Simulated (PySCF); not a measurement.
Isomers of C5H9Cl, mass 104.039 u with the commonest isotopes. Computed with PBE0/pcSseg-1 in PySCF (dipole) on a GFN2-xTB geometry, gas phase. One conformer each, none proved a minimum here; rigid rotors.

**Question.** Order these by rotational constant B, smallest first.
A. `[CH3:1][C:2]([CH3:3])=[CH:4][CH2:5][Cl:6]` with C2–C4–C5–Cl6 -80° (1-chloro-3-methyl-2-butene)
B. `[CH3:1]/[CH:2]=[CH:3]\[CH2:4][CH2:5][Cl:6]` with C2–C3–C4–C5 106°, C3–C4–C5–Cl6 178°
C. `[CH3:1]/[CH:2]=[C:3](/[CH3:4])[CH2:5][Cl:6]` with C2–C3–C5–Cl6 -94°
D. `[CH2:1]=[C:2]([CH3:3])[CH2:4][CH2:5][Cl:6]` with C1–C2–C4–C5 108°, C2–C4–C5–Cl6 -178°
E. `[Cl:1][CH:2]1[CH2:3][CH2:4][CH2:5][CH2:6]1` with Cl1–C2–C3–C4 -94°, C2–C3–C4–C5 1°, C3–C4–C5–C6 -25°, C4–C5–C6–C2 39°
F. `[CH2:1]=[CH:2][C@H:3]([Cl:4])[CH2:5][CH3:6]` with C1–C2–C3–Cl4 -113°, C2–C3–C5–C6 -175°

**Answer.** B (1068 MHz), D (1199 MHz), A (1456 MHz), C (2006 MHz), F (2088 MHz), E (2243 MHz).

**Question.** Order these by rotational constant A, largest first.
A. `[CH2:1]=[C:2]([CH3:3])[CH2:4][CH2:5][Cl:6]` with C1–C2–C4–C5 108°, C2–C4–C5–Cl6 -178°
B. `[CH3:1]/[CH:2]=[CH:3]\[CH2:4][CH2:5][Cl:6]` with C2–C3–C4–C5 106°, C3–C4–C5–Cl6 178°
C. `[Cl:1][CH:2]1[CH2:3][CH2:4][CH2:5][CH2:6]1` with Cl1–C2–C3–C4 -94°, C2–C3–C4–C5 1°, C3–C4–C5–C6 -25°, C4–C5–C6–C2 39°
D. `[CH3:1][C:2]([CH3:3])=[CH:4][CH2:5][Cl:6]` with C2–C4–C5–Cl6 -80°
E. `[CH2:1]=[CH:2][C@H:3]([Cl:4])[CH2:5][CH3:6]` with C1–C2–C3–Cl4 -113°, C2–C3–C5–C6 -175°

**Answer.** B (7718 MHz), A (7162 MHz), D (5639 MHz), C (4832 MHz), E (3529 MHz).

**Question.** Order these by out-of-plane moment Σ m c² = (Ia + Ib − Ic)/2, largest first.
A. `[CH3:1][C:2]([CH3:3])=[CH:4][CH2:5][Cl:6]` with C2–C4–C5–Cl6 -80° (1-chloro-3-methyl-2-butene)
B. `[CH2:1]=[C:2]([CH3:3])[CH2:4][CH2:5][Cl:6]` with C1–C2–C4–C5 108°, C2–C4–C5–Cl6 -178°
C. `[CH2:1]=[CH:2][C@H:3]([Cl:4])[CH2:5][CH3:6]` with C1–C2–C3–Cl4 -113°, C2–C3–C5–C6 -175°
D. `[CH3:1]/[CH:2]=[C:3](/[CH3:4])[CH2:5][Cl:6]` with C2–C3–C5–Cl6 -94°
E. `[Cl:1][CH:2]1[CH2:3][CH2:4][CH2:5][CH2:6]1` with Cl1–C2–C3–C4 -94°, C2–C3–C4–C5 1°, C3–C4–C5–C6 -25°, C4–C5–C6–C2 39°
F. `[CH3:1]/[CH:2]=[CH:3]\[CH2:4][CH2:5][Cl:6]` with C2–C3–C4–C5 106°, C3–C4–C5–Cl6 178°

**Answer.** E (38.24 u·Å²), A (30.44 u·Å²), D (21.74 u·Å²), C (16.47 u·Å²), F (15.63 u·Å²), B (14.95 u·Å²).

| SMILES | point group | Ia (u·Å²) | Ib (u·Å²) | Ic (u·Å²) | κ | μa (D) | μb (D) | μc (D) |
| --- | --- | --- | --- | --- | --- | --- | --- | --- |
| C=C[C@H](Cl)CC | C1 | 143.19 | 242.04 | 352.29 | -0.38 | 0.40 | 2.06 | 0.14 |
| C=C(C)CCCl | C1 | 70.56 | 421.62 | 462.28 | -0.97 | 2.02 | 0.56 | 0.44 |
| ClC1CCCC1 | C1 | 104.58 | 225.28 | 253.39 | -0.82 | 1.91 | 0.11 | 1.09 |
| C/C=C\CCCl | C1 | 65.48 | 473.10 | 507.32 | -0.98 | 2.25 | 0.40 | 0.52 |
| CC(C)=CCCl | C1 | 89.62 | 347.09 | 375.82 | -0.95 | 2.04 | 0.23 | 1.16 |
| C/C=C(/C)CCl | C1 | 144.44 | 251.92 | 352.87 | -0.44 | 1.84 | 0.44 | 1.02 |

Timing: 6 timed runs behind this (PBE0/pcSseg-1 NMR shielding; inputs of 15 atoms) took 16 to 18 s of wall time each (median 17 s), on one thread of Arm Neoverse V1 (where recorded). Some hosts were shared with other jobs, which can slow a run.
